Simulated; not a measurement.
# The pair FH···CH₃Cl: a pair, distance and slip, part 2 of 2

How does the energy of the pair FH···CH₃Cl change over two coordinates at once? A grid of runs gives the map.

RKS PBE0-D4/def2-TZVPD.

**7. Point (1.820 Å, −1.0 Å)**

input.yaml reads:

```yaml
crystal:
  periodic: [false, false, false]
  atoms:
    - { symbol: F, position_ang: [0.393148, 0.432841, -1.916187] }
    - { symbol: H, position_ang: [0.01968, 0.091294, -1.132214] }
    - { symbol: C, position_ang: [0.323928, 0.191606, 0.883424] }
    - { symbol: Cl, position_ang: [-1.046158, -0.836244, 0.389647] }
    - { symbol: H, position_ang: [-0.062704, 0.984193, 1.518258] }
    - { symbol: H, position_ang: [0.780415, 0.602726, -0.013423] }
    - { symbol: H, position_ang: [1.030836, -0.429546, 1.426716] }
basis:
  gaussian: { orbitals: def2-TZVPD }
hamiltonian:
  xc: pbe0
  dispersion: d4
output:
  forces: true
```

Launch:

```
dft run input.yaml --threads 1 --pin off --max-ram 2560MiB --backend cpu --events-out ev --progress --plain --runs-dir out
```

What it wrote, cut to the lines that bear on the results:

```text
Warning: RAYON_NUM_THREADS=1 ignored (pool sized by the plan → 1); use --threads N
[...]
Functional definition: PBE0
[...]
883 factors; their error is unknown
[...]
mean field -16335.63112622 eV, -600.3233712001 hartree, gradient 1.8e-5 eV, S^2 0.000000; 0 other end points of the search recorded, 0 dependent functions left out
[...]
reference -16335.63117110 eV, -600.3233728494 hartree; 18, 18 occupied and 141, 141 virtual orbitals, 883 factors
Total energy: -16335.69969104 eV, -600.3258909108 hartree
Atom 0 at     0.393148     0.432841    -1.916187 Å, force     0.086726     0.097175    -0.444750 eV/Å
Atom 1 at     0.019680     0.091294    -1.132214 Å, force    -0.461375    -0.299564    -0.844615 eV/Å
Atom 2 at     0.323928     0.191606     0.883424 Å, force     0.013232    -0.029291     0.575164 eV/Å
Atom 3 at    -1.046158    -0.836244     0.389647 Å, force    -0.067108    -0.057185     0.080624 eV/Å
Atom 4 at    -0.062704     0.984193     1.518258 Å, force     0.023833     0.020792    -0.006985 eV/Å
Atom 5 at     0.780415     0.602726    -0.013423 Å, force     0.379294     0.249387     0.647640 eV/Å
Atom 6 at     1.030836    -0.429546     1.426716 Å, force     0.025398     0.018685    -0.007078 eV/Å
Dipole moment:     0.117553     0.053898     0.554655 e Å
```

Run time: 2.7 s. Hardware: 1 thread of Intel Xeon 6975P-C (Granite Rapids), shared host; peak memory 0.28 GiB.

Energy on the map's scale: 0.175 eV.

**8. Grid point (2.250 Å, −0.5 Å)**

Edit input.yaml of step 7 so:

```diff
@@ -3,4 +3,4 @@
   atoms:
-    - { symbol: F, position_ang: [0.393148, 0.432841, -1.916187] }
-    - { symbol: H, position_ang: [0.01968, 0.091294, -1.132214] }
+    - { symbol: F, position_ang: [0.074353, 0.222049, -2.453622] }
+    - { symbol: H, position_ang: [-0.299114, -0.119499, -1.669649] }
     - { symbol: C, position_ang: [0.323928, 0.191606, 0.883424] }
```

Launch:

```
dft run input.yaml --threads 1 --pin off --max-ram 2560MiB --backend cpu --events-out ev --progress --plain --runs-dir out
```

What it wrote, cut to the lines that bear on the results:

```text
Warning: RAYON_NUM_THREADS=1 ignored (pool sized by the plan → 1); use --threads N
[...]
Functional definition: PBE0
[...]
883 factors; their error is unknown
[...]
mean field -16335.99096821 eV, -600.3365951495 hartree, gradient 1.6e-5 eV, S^2 0.000000; 0 other end points of the search recorded, 0 dependent functions left out
[...]
reference -16335.99101455 eV, -600.3365968522 hartree; 18, 18 occupied and 141, 141 virtual orbitals, 883 factors
Total energy: -16336.05533899 eV, -600.3389607317 hartree
Atom 0 at     0.074353     0.222049    -2.453622 Å, force    -0.036301    -0.045663     0.261893 eV/Å
Atom 1 at    -0.299114    -0.119499    -1.669649 Å, force    -0.112098    -0.069340    -0.259039 eV/Å
Atom 2 at     0.323928     0.191606     0.883424 Å, force    -0.024590    -0.025817     0.089759 eV/Å
Atom 3 at    -1.046158    -0.836244     0.389647 Å, force     0.062635     0.058868    -0.152647 eV/Å
Atom 4 at    -0.062704     0.984193     1.518258 Å, force     0.020243     0.014003    -0.003409 eV/Å
Atom 5 at     0.780415     0.602726    -0.013423 Å, force     0.071921     0.051358     0.066685 eV/Å
Atom 6 at     1.030836    -0.429546     1.426716 Å, force     0.018190     0.016592    -0.003242 eV/Å
Dipole moment:     0.146510     0.075535     0.566503 e Å
```

Wall time 2.4 s (1 thread of Intel Xeon 6975P-C (Granite Rapids), shared host); peak memory 0.28 GiB.

On the map this point reads −0.180 eV.

**9. All points together**

169 points were computed. Energies in eV, from the two partners far apart, frozen as in the relaxed pair, each in its own basis (no counterpoise correction):

| sideways slip of F1, H2 (Å) ↓, separation of Cl4 and H2 along their line in the relaxed pair (Å) → | 1.820 | 1.882 | 1.983 | 2.108 | 2.250 | 2.408 | 2.578 | 2.761 | 2.954 | 3.157 | 3.370 | 3.591 | 3.820 |
| --- | --- | --- | --- | --- | --- | --- | --- | --- | --- | --- | --- | --- | --- |
| 3.0 | −0.018 | −0.018 | −0.019 | −0.020 | −0.021 | −0.021 | −0.021 | −0.021 | −0.020 | −0.020 | −0.019 | −0.017 | −0.016 |
| 2.5 | −0.023 | −0.025 | −0.029 | −0.032 | −0.033 | −0.034 | −0.034 | −0.033 | −0.032 | −0.030 | −0.027 | −0.025 | −0.022 |
| 2.0 | −0.022 | −0.030 | −0.040 | −0.048 | −0.054 | −0.056 | −0.055 | −0.052 | −0.049 | −0.044 | −0.039 | −0.035 | −0.030 |
| 1.5 | −0.012 | −0.032 | −0.057 | −0.076 | −0.086 | −0.089 | −0.087 | −0.080 | −0.072 | −0.063 | −0.054 | −0.046 | −0.039 |
| 1.0 | −0.010 | −0.050 | −0.094 | −0.124 | −0.138 | −0.137 | −0.128 | −0.114 | −0.099 | −0.083 | −0.069 | −0.057 | −0.046 |
| 0.5 | −0.047 | −0.100 | −0.156 | −0.189 | −0.198 | −0.188 | −0.168 | −0.144 | −0.120 | −0.098 | −0.079 | −0.063 | −0.050 |
| 0.0 | −0.101 | −0.153 | −0.203 | −0.228 | −0.227 | −0.208 | −0.181 | −0.151 | −0.123 | −0.098 | −0.078 | −0.061 | −0.048 |
| −0.5 | −0.065 | −0.110 | −0.155 | −0.179 | −0.180 | −0.167 | −0.145 | −0.122 | −0.099 | −0.079 | −0.062 | −0.048 | −0.038 |
| −1.0 | 0.175 | 0.112 | 0.037 | −0.019 | −0.053 | −0.067 | −0.069 | −0.063 | −0.054 | −0.045 | −0.036 | −0.028 | −0.022 |
| −1.5 | 0.659 | 0.521 | 0.351 | 0.212 | 0.115 | 0.054 | 0.020 | 0.003 | −0.005 | −0.007 | −0.007 | −0.006 | −0.005 |
| −2.0 | 1.227 | 0.956 | 0.642 | 0.399 | 0.239 | 0.140 | 0.083 | 0.050 | 0.032 | 0.022 | 0.016 | 0.012 | 0.010 |
| −2.5 | 0.954 | 0.759 | 0.528 | 0.345 | 0.222 | 0.143 | 0.094 | 0.065 | 0.048 | 0.037 | 0.029 | 0.024 | 0.019 |
| −3.0 | 0.349 | 0.298 | 0.231 | 0.172 | 0.127 | 0.094 | 0.072 | 0.057 | 0.046 | 0.039 | 0.033 | 0.028 | 0.024 |

The largest force on an atom (eV/Å) at each point:

```tsv
sideways slip of F1, H2 (Å) ↓, separation of Cl4 and H2 along their line in the relaxed pair (Å) →	1.820	1.882	1.983	2.108	2.250	2.408	2.578	2.761	2.954	3.157	3.370	3.591	3.820
3.0	0.71	0.71	0.70	0.70	0.70	0.70	0.69	0.69	0.69	0.69	0.69	0.69	0.69
2.5	0.71	0.71	0.70	0.70	0.69	0.69	0.69	0.68	0.68	0.68	0.68	0.69	0.69
2.0	0.72	0.71	0.70	0.69	0.68	0.67	0.67	0.66	0.67	0.67	0.68	0.68	0.68
1.5	0.70	0.69	0.67	0.65	0.64	0.63	0.62	0.63	0.65	0.66	0.67	0.67	0.68
1.0	0.92	0.73	0.54	0.52	0.51	0.52	0.55	0.59	0.62	0.64	0.66	0.67	0.68
0.5	1.17	0.88	0.54	0.28	0.30	0.37	0.48	0.55	0.60	0.63	0.65	0.67	0.68
0.0	1.12	0.83	0.46	0.12	0.14	0.33	0.46	0.55	0.60	0.64	0.66	0.67	0.68
−0.5	0.79	0.56	0.40	0.32	0.29	0.42	0.52	0.59	0.63	0.66	0.67	0.68	0.69
−1.0	1.01	0.91	0.78	0.68	0.61	0.58	0.60	0.64	0.67	0.68	0.69	0.70	0.70
−1.5	2.35	1.94	1.43	1.03	0.87	0.77	0.72	0.70	0.69	0.70	0.71	0.71	0.71
−2.0	4.62	3.54	2.32	1.41	1.02	0.86	0.79	0.76	0.74	0.73	0.72	0.72	0.72
−2.5	3.42	2.63	1.71	1.16	0.94	0.83	0.79	0.77	0.76	0.75	0.74	0.73	0.73
−3.0	1.12	1.02	0.91	0.84	0.79	0.77	0.76	0.76	0.75	0.75	0.74	0.74	0.73
```

On the same grid, dipole moment (D):

```
sideways slip of F1, H2 (Å) ↓, separation of Cl4 and H2 along their line in the relaxed pair (Å) →  1.820  1.882  1.983  2.108  2.250  2.408  2.578  2.761  2.954  3.157  3.370  3.591  3.820
                                                                                               3.0   2.32   2.32   2.33   2.33   2.34   2.34   2.34   2.34   2.34   2.34   2.33   2.33   2.33
                                                                                               2.5   2.39   2.39   2.40   2.40   2.40   2.40   2.40   2.39   2.39   2.38   2.37   2.36   2.35
                                                                                               2.0   2.51   2.51   2.52   2.51   2.51   2.49   2.48   2.46   2.45   2.43   2.41   2.39   2.38
                                                                                               1.5   2.72   2.72   2.70   2.68   2.66   2.62   2.59   2.55   2.52   2.49   2.46   2.43   2.41
                                                                                               1.0   3.01   2.98   2.94   2.89   2.83   2.77   2.71   2.65   2.59   2.54   2.50   2.46   2.43
                                                                                               0.5   3.25   3.20   3.14   3.05   2.97   2.88   2.79   2.71   2.64   2.58   2.52   2.48   2.44
                                                                                               0.0   3.25   3.21   3.14   3.06   2.97   2.88   2.79   2.71   2.63   2.57   2.52   2.48   2.44
                                                                                              −0.5   3.01   2.99   2.95   2.90   2.83   2.77   2.70   2.64   2.58   2.53   2.49   2.45   2.42
                                                                                              −1.0   2.74   2.73   2.73   2.71   2.68   2.64   2.60   2.56   2.52   2.48   2.45   2.42   2.40
                                                                                              −1.5   2.68   2.68   2.67   2.65   2.62   2.58   2.54   2.50   2.47   2.44   2.41   2.39   2.37
                                                                                              −2.0   2.76   2.74   2.71   2.67   2.61   2.56   2.51   2.46   2.43   2.40   2.38   2.36   2.34
                                                                                              −2.5   2.67   2.65   2.62   2.58   2.54   2.49   2.45   2.41   2.38   2.36   2.34   2.33   2.32
                                                                                              −3.0   2.41   2.41   2.41   2.40   2.39   2.37   2.35   2.34   2.32   2.31   2.30   2.30   2.29
```

**10. Summary of results**

The summary covers parts 1 to 2.

| quantity | value |
| --- | --- |
| lowest point | (2.108 Å, 0.0 Å), −0.228 eV |
| highest computed point | (1.820 Å, −2.0 Å), 1.455 eV above the lowest |
| largest force on an atom (eV/Å) | 0.12 at (2.108 Å, 0.0 Å) to 4.62 at (1.820 Å, −2.0 Å); 0.12 at the lowest point |
| dipole moment (D) | 2.29 at (3.820 Å, −3.0 Å) to 3.25 at (1.820 Å, 0.0 Å); 3.06 at the lowest point |
| time for the whole task | 8.6 min on 1 thread, shared host |

In words: The lowest computed point is at (2.108 Å, 0.0 Å), −0.228 eV from the two partners far apart, frozen as in the relaxed pair, each in its own basis (no counterpoise correction). The grid is coarse, so the lowest point of the scanned range may lie between grid points; coordinates that were held can hide deeper minima. No other kind of well shows on this grid. The highest computed point, (1.820 Å, −2.0 Å), lies 1.455 eV above the lowest. Round the minimum the valley is somewhat tilted: raising the first coordinate shifts the best value of sideways slip of F1, H2 upwards (coupling k₁₂/√(k₁₁k₂₂) about −0.1). No counterpoise correction was made, so wells between separate parts tend to come out somewhat too deep.
